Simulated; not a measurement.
hcp Re, treated with LDA (PAW).

Run with plane-wave cutoff 520 eV, 18×18×12 k mesh (along the axes of the cell as run), Fermi–Dirac smearing 0.1 eV, perturbation theory, no spin polarisation, scalar-relativistic PAW data made under PBE.

The cell has the measured lattice parameters. Conventional cell: a = 2.7610 Å, b = 2.7610 Å, c = 4.4584 Å, α = 90.00°, β = 90.00°, γ = 120.00°.

Space group P6₃/mmc (No. 194); a = b = 2.7610 Å, c = 4.4584 Å, α = β = 90.00°, γ = 120.00°

```csv
atom,site,symmetry,x,y,z
Re,2c,-6m2,0.3333,0.6667,0.2500
```

Harmonic phonon frequencies (cm⁻¹; i marks an imaginary mode):

```csv
q point,frequencies
Γ,___
M,___
K,121 148 148 151 184 184
```

Problem. Fill in the missing entries.

Solution. 
- Γ, frequencies: 0 0 0 85 114 114
- M, frequencies: 107 113 113 162 189 194

No imaginary mode appears at these points.

Note: the cell isn't this level's own, so it is under some stress, which shifts stiffness and frequencies.
